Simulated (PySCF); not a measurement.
Isomers of C5H8N (doublet state), one GFN2-xTB conformer each. Single-point energies are computed at B3LYP/pcH-1 (PySCF, gas phase, no added dispersion term), electronic only. GFN2-xTB treats the open shell by occupation alone, and not every SCF solution was tested for stability.

```
            SMILES  GFN2-xTB relative energy (kcal/mol)
        C#C[CH]CCN                                 47.0
 [H]/N=C1/[CH]CCC1                                  0.0
  CC#C[C@H](C)[NH]                                 52.3
 [CH2][C@H](C#N)CC                                 31.8
[CH2][C@@H](N)C#CC                                 58.2
       CCN1C=[C]C1                                 53.1
```

Conformers: `[CH:1]#[C:2][CH:3][CH2:4][CH2:5][NH2:6]` (doublet state) with C2–C3–C4–C5 55°, C3–C4–C5–N6 63°, C4–C5–N6–H -62° and 58°; `[H]/[N:1]=[C:2]1/[CH:3][CH2:4][CH2:5][CH2:6]1` (doublet state) with N1–C2–C3–C4 180°, C2–C3–C4–C5 14°, C3–C4–C5–C6 -23°, C4–C5–C6–C2 24°; `[CH3:1][C:2]#[C:3][C@H:4]([CH3:5])[NH:6]` (doublet state) with C3–C4–N6–H -12°; `[CH2:1][C@H:2]([C:3]#[N:4])[CH2:5][CH3:6]` (doublet state) with H–C1–C2–C3 84° and -83°, C1–C2–C5–C6 180°; `[CH2:1][C@@H:2]([NH2:3])[C:4]#[C:5][CH3:6]` (doublet state) with H–C1–C2–N3 100° and -68°, C1–C2–N3–H -53° and 66°; `[CH3:1][CH2:2][N:3]1[CH:4]=[C:5][CH2:6]1` (doublet state) with C1–C2–N3–C4 -175°.

Task: What does B3LYP/pcH-1 give for the same structures?

Result: 
| SMILES | B3LYP/pcH-1 E (Eh) | B3LYP/pcH-1 (kcal/mol) | GFN2-xTB (kcal/mol) | point group |
| --- | --- | --- | --- | --- |
| [H]/N=C1/[CH]CCC1 | -250.06381 | 0.0 | 0.0 | C1 |
| [CH2][C@H](C#N)CC | -250.04334 | 12.8 | 31.8 | C1 |
| C#C[CH]CCN | -250.00535 | 36.7 | 47.0 | C1 |
| CC#C[C@H](C)[NH] | -249.99342 | 44.2 | 52.3 | C1 |
| [CH2][C@@H](N)C#CC | -249.98939 | 46.7 | 58.2 | C1 |
| CCN1C=[C]C1 | -249.95803 | 66.4 | 53.1 | C1 |

Both levels put the same isomer lowest; measured from each level's own lowest isomer, the values differ by up to 19.0 kcal/mol ([CH2][C@H](C#N)CC: 31.8 against 12.8). As drawn, the lowest has an N–H bond, which the highest lacks; the highest has a four-membered ring, which the lowest lacks. Neighbours under 5.0 kcal/mol apart (CC#C[C@H](C)[NH] and [CH2][C@@H](N)C#CC) can change places with a better method, another conformer or zero-point energy.

Cost: 6 timed runs behind this (inputs of 14 atoms) took 31 to 43 s of wall time each (median 38 s), on one thread of Arm Neoverse V1 or Arm Neoverse V2. The hosts were shared with other jobs.
